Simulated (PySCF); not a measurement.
methyl vinyl ketone, C4H6O, SMILES C=CC(C)=O, point group Cs.

Force field and properties: PBE0/pcSseg-1 (PySCF, grid level 2). Vibrational terms come from second-order perturbation theory with semi-diagonal cubic constants, by steps of ±0.6 along the normal coordinates of each isotopologue. The parent has the commonest isotopes.

Equilibrium geometry (Å):

```
atom        x        y        z
  C1   2.0443   0.0356   0.0114
  C2   0.7906  -0.4082  -0.0054
  C3  -0.3635   0.5297   0.1217
  C4  -1.7344  -0.0910   0.0908
  O5  -0.2017   1.7243   0.2433
  H6   2.8947  -0.6362  -0.0803
  H7   2.2356   1.1026   0.1201
  H8   0.5734  -1.4711  -0.1128
  H9  -1.8399  -0.8154   0.9082
 H10  -2.4981   0.6836   0.1846
 H11  -1.8794  -0.6432  -0.8463
```

Q: Give the equilibrium and ground-state rotational constants (MHz) of parent; ¹³C at 1.

A: 
```json
{"species": "parent", "Ae": "10315", "Be": "4017.7", "Ce": "2944.2", "A0": "10259", "B0": "3986.1", "C0": "2923.9", "Δ0 (u Å²)": "-3.205", "harmonic ZPE (cm⁻¹)": "19644"}
{"species": "¹³C at 1", "Ae": "10314", "Be": "3895", "Ce": "2877.7", "A0": "10258", "B0": "3864.6", "C0": "2857.9", "Δ0 (u Å²)": "-3.206", "harmonic ZPE (cm⁻¹)": "19604"}
```

Δ0 = Ic − Ia − Ib from the ground-state constants.

Q: How is the parent's vibrational correction B0 − Be made up?

A: 
| axis | harmonic | Coriolis | cubic | total (MHz) |
| --- | --- | --- | --- | --- |
| a | 18.9 | -49.6 | -25.3 | -56 |
| b | 5.19 | -6.29 | -30.5 | -31.6 |
| c | 1.41 | -1.84 | -19.9 | -20.3 |

Q: And its quartic centrifugal distortion constants from the harmonic force field?

A: Asymmetric top, A reduction, Ir representation: ΔJ = 0.72 kHz, ΔJK = 2.87 kHz, ΔK = 7.77 kHz, δJ = 0.2 kHz, δK = 1.84 kHz.

A mode lies under 250 cm⁻¹, where this perturbation treatment is rough. Internal rotors are held in one well.

Run time: the PySCF run behind this (11 atoms in its input) needed 29 min (wall time) on one thread of Arm Neoverse V1, with a peak memory of 0.63 GiB. The host was shared with other jobs.
